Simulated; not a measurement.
`CN(C)CF` → `CC(C)(N)F`  (isomerisation)

Gas-phase electronic energies from the program, PBE0-D4/def2-TZVP geometries. CCSD(T)/CBS adds triple-zeta CCSD(T) − MP2 to the extrapolated MP2 energy (def2 sets, frozen cores). Functionals use def2-TZVPP. Each species was taken in one conformer, which may not be the lowest.

`CN(C)CF`:

Cartesian coordinates in Å:
```
C 1.186 -0.301 -0.673
N 0.053 -0.320 0.226
C -1.208 -0.539 -0.446
C 0.045 0.684 1.195
F -0.134 1.983 0.664
H 2.108 -0.188 -0.099
H 1.237 -1.248 -1.215
H 1.136 0.514 -1.409
H -2.012 -0.597 0.291
H -1.173 -1.488 -0.987
H -1.455 0.256 -1.164
H -0.783 0.533 1.892
H 1.001 0.710 1.723
```

`CC(C)(N)F`:

Cartesian coordinates in Å:
```
C -0.478 -1.219 -0.442
C -0.300 0.130 0.224
C 0.380 1.150 -0.665
N 0.333 0.018 1.482
F -1.613 0.624 0.423
H -0.990 -1.902 0.239
H -1.083 -1.119 -1.343
H 0.491 -1.644 -0.711
H 1.380 0.811 -0.941
H 0.459 2.103 -0.138
H -0.203 1.310 -1.572
H 0.531 -0.917 1.794
H 1.093 0.655 1.650
```

(1) Is it downhill or uphill in electronic energy at CCSD(T)/CBS, and by how much? (Best estimate.)

(2) What do these levels give: revPBE-D4, r2SCANh-D4, ωB97X-V, PBE-QIDH, CAM-B3LYP, CCSD/def2-TZVPP? (Best estimate.)

Largest T1 diagnostic among the species: 0.011.

Results:

(1) The calculation gave: Downhill: ΔE = -73.6 kJ/mol.

(2) The calculation gave: revPBE-D4 -62.5, r2SCANh-D4 -73.6, ωB97X-V -68.9, PBE-QIDH -71.7, CAM-B3LYP -67.5, CCSD/def2-TZVPP -68.8 kJ/mol.

From PBE to PBE0 (25 % exact exchange), in def2-TZVPP and without D4, ΔE moves by −3.9 kJ/mol. In def2-TZVPP, CCSD(T) changes the Hartree–Fock value by −4.0 kJ/mol (the triples alone add +0.0 kJ/mol) and MP2 changes it by −6.4 kJ/mol.

Wall times of runs on species here (13 atoms): revPBE-D4/def2-TZVPP single point (2 runs), 1.8 to 2 s each; PBE-D4/def2-TZVPP single point (2 runs), 2.1 to 2.5 s each; r2SCANh-D4/def2-TZVPP single point (2 runs), 3.8 s each; wB97X-V/def2-TZVPP single point (2 runs), 6 to 6.5 s each; PBE0-D4/def2-TZVP vibrational analysis (2 runs), 2.2 to 2.6 min each; CCSD(T)/def2-TZVPP single point (2 runs), 2.7 to 3 min each. They ran on 4 threads of AMD EPYC 7B13 or Arm Neoverse V2. The hosts were shared, and the program was a development build.
